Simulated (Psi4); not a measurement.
# wB97X-D/def2-SVP (sweep point 7) run of SiH2S2 (SMILES S[Si]S)

What is the vertical electron affinity of SiH2S2 at wB97X-D/def2-SVP (sweep point 7)? 

Program for the calculation: Psi4 1.11.

4 further runs of the same task are left out: 4 set aside as unsound or not needed.

## (1) Starting point

The species is SiH2S2 (5 atoms), meant as a singlet with charge 0. As SMILES, `S[Si]S`. The shape is that of a PBE0-D4/def2-TZVP optimisation. This is one conformer, not always the lowest.

Bond lengths: S1–Si2 2.140 Å, Si2–S3 2.145 Å, S1–H4 1.344 Å, S3–H5 1.346 Å. Angles: S1–Si2–S3 98.2°, Si2–S1–H4 94.8°, Si2–S3–H5 101.2°.

## (2) A single-point energy at wB97X-D/def2-SVP (sweep point 7)

job.in

```
memory 1600 mb

molecule {
  0 1
  S     -1.21074753    -1.93470161    -1.02271978
  Si    -1.23814856     1.83095564     0.44937687
  S      2.69569432     2.11139100     1.38743692
  H     -3.69384766    -1.96947257    -1.55921303
  H      3.54153573    -0.17744528     0.66688435
  units au
  symmetry c1
}

set basis def2-SVP
set puream true
set scf_type pk
set dft_radial_points 150
set dft_spherical_points 974

e_tot, wfn = energy('wb97x-d', return_wfn=True)
```

Run with:

```sh
psi4 -i job.in -o job.out -n 1
```

job.out:

```text
[...]
  Running in c1 symmetry.
[...]
  Nuclear repulsion =  175.698373813974484
[...]
  Multiplicity = 1
[...]
  Nalpha       = 24
  Nbeta        = 24
[...]
    Number of basis functions: 64
[...]
   @RKS iter   1: -1086.70779457104618   -3.69568e-01   4.29256e-03 DIIS/ADIIS
[...]
   @RKS iter   8: -1086.75448338280398   -2.84106e-08   6.30433e-07 DIIS
[...]
    Orbital Energies [Eh]
    ---------------------
    Doubly Occupied:
       1A    -89.022053     2A    -89.016529     3A    -66.299892
       4A     -8.075311     5A     -8.069759     6A     -6.028522
       7A     -6.024952     8A     -6.023214     9A     -6.021910
      10A     -6.019076    11A     -6.016413    12A     -5.433036
      13A     -3.782322    14A     -3.779680    15A     -3.776272
      16A     -0.860305    17A     -0.824841    18A     -0.582186
      19A     -0.524501    20A     -0.466446    21A     -0.401958
      22A     -0.393023    23A     -0.347360    24A     -0.326380
[...]
  @RKS Final Energy: -1086.75448338280398
   => Energetics <=
    Nuclear Repulsion Energy =            175.6983738139744844
    One-Electron Energy =               -1852.1256762088414689
    Two-Electron Energy =                 642.8156100832268294
    DFT Exchange-Correlation Energy =     -53.1420652295701643
    Empirical Dispersion Energy =          -0.0007258415937361
    VV10 Nonlocal Energy =                  0.0000000000000000
    Total Energy =                      -1086.7544833828039827
[...]
 Multipole Moments:
 ------------------------------------------------------------------------------------
     Multipole            Electronic (a.u.)      Nuclear  (a.u.)        Total (a.u.)
 ------------------------------------------------------------------------------------
 L = 1.  Multiply by 2.5417464519 to convert [e a0] to [Debye]
 Dipole X            :         -0.1098510           -0.2084042           -0.3182552
 Dipole Y            :          1.2860504           -1.6423088           -0.3562584
 Dipole Z            :          0.4817652           -0.6886525           -0.2068873
 Magnitude           :                                                    0.5205850
[...]
```

Run time: 17 s. Hardware: 1 thread of Intel Xeon Platinum 8259CL at 2.50GHz (Skylake/Cascade Lake), shared host; peak memory 1.3 GiB.

## (3) The doublet anion at the same level

calc.inp

```
memory 1600 MB

molecule molecule1 {
  -1 2
  S     -1.21074753    -1.93470161    -1.02271978
  Si    -1.23814856     1.83095564     0.44937687
  S      2.69569432     2.11139100     1.38743692
  H     -3.69384766    -1.96947257    -1.55921303
  H      3.54153573    -0.17744528     0.66688435
  units au
  symmetry c1
}

set {
  basis                def2-SVP
  reference            uks
  puream               true
  scf_type             pk
  dft_radial_points    150
  dft_spherical_points 974
  maxiter              150
}

e_tot, wfn = energy('wb97x-d', return_wfn=True)
```

Run with:

```sh
psi4 -i calc.inp -o calc.out -n 1
```

calc.out:

```text
[...]
  Running in c1 symmetry.
[...]
  Nuclear repulsion =  175.698373813974484
[...]
  Multiplicity = 2
[...]
  Nalpha       = 25
  Nbeta        = 24
[...]
    Number of basis functions: 64
[...]
   @UKS iter   1: -1086.66681565482304   -3.28590e-01   5.61271e-03 DIIS/ADIIS
[...]
   @UKS iter   9: -1086.75865977111107   -1.93049e-08   4.04275e-07 DIIS
[...]
   @S^2 Observed:                7.549953147E-01
[...]
    Orbital Energies [Eh]
    ---------------------
    Alpha Occupied:
       1A    -88.803696     2A    -88.797952     3A    -66.029236
       4A     -7.857011     5A     -7.851306     6A     -5.811261
       7A     -5.806738     8A     -5.805728     9A     -5.803206
      10A     -5.800815    11A     -5.797543    12A     -5.164842
      13A     -3.513493    14A     -3.512564    15A     -3.510279
      16A     -0.645755    17A     -0.613917    18A     -0.366605
      19A     -0.318434    20A     -0.260045    21A     -0.192417
      22A     -0.188460    23A     -0.146831    24A     -0.106007
      25A      0.009647
    Alpha Virtual:
[...]
  @UKS Final Energy: -1086.75865977111107
   => Energetics <=
    Nuclear Repulsion Energy =            175.6983738139744844
    One-Electron Energy =               -1862.9779791101150295
    Two-Electron Energy =                 653.8185414718511765
    DFT Exchange-Correlation Energy =     -53.2968701052279030
    Empirical Dispersion Energy =          -0.0007258415937361
    VV10 Nonlocal Energy =                  0.0000000000000000
    Total Energy =                      -1086.7586597711110699
[...]
 Multipole Moments:
 ------------------------------------------------------------------------------------
     Multipole            Electronic (a.u.)      Nuclear  (a.u.)        Total (a.u.)
 ------------------------------------------------------------------------------------
 L = 1.  Multiply by 2.5417464519 to convert [e a0] to [Debye]
 Dipole X            :          0.6266645           -0.2084042            0.4182603
 Dipole Y            :          0.7319919           -1.6423088           -0.9103170
 Dipole Z            :          0.4193574           -0.6886525           -0.2692951
 Magnitude           :                                                    1.0373709
[...]
```

Wall time 26 s (1 thread of Intel Xeon Platinum 8259CL at 2.50GHz (Skylake/Cascade Lake), shared host); peak memory 1.3 GiB.

## (4) Results

At wB97X-D/def2-SVP (sweep point 7):

| quantity | value |
| --- | --- |
| singlet SiH2S2: total energy | -1086.75448 Eh |
| singlet SiH2S2: dipole moment | 1.32 D |
| singlet SiH2S2: HOMO energy | -8.88 eV |
| singlet SiH2S2: LUMO energy | -0.42 eV |
| singlet SiH2S2: HOMO–LUMO gap | 8.46 eV |
| singlet SiH2S2: dispersion energy | -1.91 kJ/mol |
| doublet anion: total energy | -1086.75866 Eh |
| doublet anion: HOMO energy (highest over α and β) | 0.26 eV |
| doublet anion: LUMO energy (lowest over α and β) | 6.39 eV |
| doublet anion: dispersion energy | -1.91 kJ/mol |
| doublet anion: ⟨S²⟩ | 0.755 |
| vertical electron affinity (to the doublet anion) | 0.114 eV |

At fixed nuclei the extra electron is bound by 0.11 eV (11.0 kJ/mol). The basis has no diffuse functions, so the error can be as large as this value. The HOMO (doublet anion) lies at positive energy, 0.26 eV; only total energies tell whether the electron is bound.
